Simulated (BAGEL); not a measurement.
**B3LYP/def2-TZVP (density fitting with qzvpp-jkfit) run of C2H3O+ (SMILES CC#[O+])**

What is the energy change on altering one bond length of C2H3O+ at B3LYP/def2-TZVP (density fitting with qzvpp-jkfit)? 

The calculation is run with BAGEL 1.2.2.

6 further runs of the same task are left out: 4 that didn't finish, 2 set aside as unsound or not needed.

## 1. The system as given

C2H3O+: 6 atoms, total charge +1, spin state singlet. SMILES: `CC#[O+]`. The shape is that of a PBE0-D4/def2-TZVP optimisation.

Bond lengths: C1–C2 1.418 Å, C2–O3 1.111 Å, C1–H4 1.098 Å, C1–H5 1.098 Å, C1–H6 1.098 Å. Angles: C1–C2–O3 180.0°, C2–C1–H4 108.3°, C2–C1–H5 108.3°, C2–C1–H6 108.3°, H4–C1–H5 110.6°, H4–C1–H6 110.6°, H5–C1–H6 110.6°.

## 2. A single-point energy at B3LYP/def2-TZVP (density fitting with qzvpp-jkfit)

dft.json reads:

```json
{ "bagel": [

{
  "title": "molecule",
  "basis": "def2-tzvp.json",
  "df_basis": "qzvpp-jkfit",
  "angstrom": true,
  "geometry": [
    { "atom": "C", "xyz": [      -0.321600,       0.308400,      -0.192600 ] },
    { "atom": "C", "xyz": [       0.617700,      -0.592600,       0.370000 ] },
    { "atom": "O", "xyz": [       1.353900,      -1.298000,       0.810700 ] },
    { "atom": "H", "xyz": [      -0.073700,       0.447100,      -1.253200 ] },
    { "atom": "H", "xyz": [      -1.324100,      -0.126000,      -0.083500 ] },
    { "atom": "H", "xyz": [      -0.252100,       1.261200,       0.348500 ] }
  ]
},

{ "title": "ks", "xc_func": "b3lyp", "charge": 1 },

{ "title": "print", "file": "orbitals.molden", "orbitals": true }

]}
```

The basis set def2-TZVP is read from a file made from the Basis Set Exchange's data (not shown).

Launch:

```sh
BAGEL_NUM_THREADS=1 BAGEL dft.json > dft.out
```

The log of the run:

```text
* using 1 threads per process

  ===============================================================
  ===============================================================

  *** Geometry ***

  { "atom" : "C", "xyz" : [     -0.607736,      0.582792,     -0.363961 ] },
  { "atom" : "C", "xyz" : [      1.167284,     -1.119852,      0.699199 ] },
  { "atom" : "O", "xyz" : [      2.558500,     -2.452865,      1.532001 ] },
  { "atom" : "H", "xyz" : [     -0.139273,      0.844897,     -2.368205 ] },
  { "atom" : "H", "xyz" : [     -2.502186,     -0.238105,     -0.157792 ] },
  { "atom" : "H", "xyz" : [     -0.476400,      2.383323,      0.658570 ] },

  Number of auxiliary basis functions:      281

  Since a DF basis is specified, we compute 2- and 3-index integrals:
    o Being stored without compression. Storage requirement is 0.028 GB

  Number of basis functions:      111
  Number of electrons      :       23

    * METHOD: MOLECULE                             0.10

  *** Kohn-Sham DFT ***

    * Removing 9541 points whose weight is below 1.00e-10
    * Grid points: 79895

  === Nuclear Repulsion ===
    64.7081351601

       - DIIS with orbital gradients will be used.

  === KS iteration (b3lyp / def2-tzvp.json) ===
      0       -117.00345236          0.18711382           0.28
      1       -111.99811101          0.16753176           0.27
      2       -116.29231112          0.21411263           0.27
      3       -139.54705544          0.11590216           0.27
      4       -152.51122593          0.03773648           0.26
      5       -151.40707904          0.07006363           0.26
      6       -152.97699151          0.00581410           0.26
      7       -152.98622310          0.00280124           0.27
      8       -152.98797556          0.00125588           0.26
      9       -152.98848211          0.00017922           0.27
     10       -152.98849149          0.00004377           0.27
     11       -152.98849207          0.00000417           0.26
     12       -152.98849208          0.00000137           0.26
     13       -152.98849208          0.00000023           0.27
     14       -152.98849208          0.00000003           0.26
     15       -152.98849208          0.00000004           0.26
     16       -152.98849208          0.00000000           0.26
    * SCF iteration converged.

    * Permanent dipole moment:
           (    0.741911,    -0.711087,     0.444211) a.u.

    * METHOD: KS                                   4.86

    * METHOD: PRINT                                0.02

  ===============================================================
```

Wall time 5.4 s (1 thread of Arm Neoverse V2, shared host); peak memory 0.4 GiB.

## 3. The distorted shape at the same level

dft.json reads:

```json
{ "bagel" : [

{
  "title" : "molecule",
  "basis" : "def2-tzvp.json",
  "df_basis" : "qzvpp-jkfit",
  "angstrom" : true,
  "geometry" : [
    { "atom" : "C", "xyz" : [   -0.332024,    0.165496,   -0.273756 ] },
    { "atom" : "C", "xyz" : [    0.607276,   -0.735504,    0.288844 ] },
    { "atom" : "O", "xyz" : [    1.343476,   -1.440904,    0.729544 ] },
    { "atom" : "H", "xyz" : [   -0.084124,    0.304196,   -1.334356 ] },
    { "atom" : "H", "xyz" : [   -1.334524,   -0.268904,   -0.164656 ] },
    { "atom" : "H", "xyz" : [   -0.252100,    1.261200,    0.348500 ] }
  ]
},
{ "title" : "ks", "xc_func" : "b3lyp", "charge" : 1 },
{ "title" : "print", "file" : "orbitals.molden", "orbitals" : true }

]}
```

The basis set def2-TZVP is read from a file made from the Basis Set Exchange's data (not shown).

Launch:

```sh
BAGEL_NUM_THREADS=1 BAGEL dft.json > dft.out
```

The log of the run:

```text
* using 1 threads per process

  ===============================================================
  ===============================================================

  *** Geometry ***

  { "atom" : "C", "xyz" : [     -0.627434,      0.312742,     -0.517324 ] },
  { "atom" : "C", "xyz" : [      1.147585,     -1.389901,      0.545836 ] },
  { "atom" : "O", "xyz" : [      2.538802,     -2.722914,      1.378638 ] },
  { "atom" : "H", "xyz" : [     -0.158971,      0.574847,     -2.521567 ] },
  { "atom" : "H", "xyz" : [     -2.521885,     -0.508155,     -0.311155 ] },
  { "atom" : "H", "xyz" : [     -0.476400,      2.383323,      0.658570 ] },

  Number of auxiliary basis functions:      281

  Since a DF basis is specified, we compute 2- and 3-index integrals:
    o Being stored without compression. Storage requirement is 0.028 GB

  Number of basis functions:      111
  Number of electrons      :       23

    * METHOD: MOLECULE                             0.10

  *** Kohn-Sham DFT ***

    * Removing 9321 points whose weight is below 1.00e-10
    * Grid points: 80115

  === Nuclear Repulsion ===
    64.1532462393

       - DIIS with orbital gradients will be used.

  === KS iteration (b3lyp / def2-tzvp.json) ===
      0       -117.13068634          0.18592937           0.25
      1       -112.50063711          0.16448527           0.25
      2       -116.62829928          0.21376303           0.26
      3       -139.23769817          0.11809976           0.26
      4       -152.42373114          0.03953951           0.26
      5       -151.66296294          0.06478235           0.26
      6       -152.96342761          0.00653997           0.26
      7       -152.97482832          0.00223648           0.26
      8       -152.97615515          0.00105537           0.26
      9       -152.97644935          0.00035219           0.26
     10       -152.97648762          0.00004978           0.26
     11       -152.97648843          0.00000266           0.26
     12       -152.97648843          0.00000081           0.26
     13       -152.97648843          0.00000025           0.26
     14       -152.97648843          0.00000002           0.26
     15       -152.97648843          0.00000002           0.26
     16       -152.97648843          0.00000001           0.27
    * SCF iteration converged.

    * Permanent dipole moment:
           (    0.758878,    -0.785294,     0.425992) a.u.

    * METHOD: KS                                   4.80

    * METHOD: PRINT                                0.02

  ===============================================================
```

Wall time 5.1 s (1 thread of Arm Neoverse V2, shared host); peak memory 0.41 GiB.

## 4. Outcome

At B3LYP/def2-TZVP (density fitting with qzvpp-jkfit):

| quantity | value |
| --- | --- |
| first shape: total energy | -152.98849 Eh |
| first shape: HOMO energy | -18.93 eV |
| first shape: LUMO energy | -8.56 eV |
| first shape: HOMO–LUMO gap | 10.36 eV |
| distorted shape: total energy | -152.97649 Eh |
| distorted shape: HOMO energy | -18.30 eV |
| distorted shape: LUMO energy | -8.61 eV |
| distorted shape: HOMO–LUMO gap | 9.68 eV |
| energy change with the C1–H6 bond stretched from 1.098 to 1.263 Å | 0.327 eV |

What this shows: With the C1–H6 bond stretched from 1.098 to 1.263 Å the energy rises by 0.33 eV (31.5 kJ/mol). The first shape isn't relaxed at this level, so the change isn't measured from a minimum.
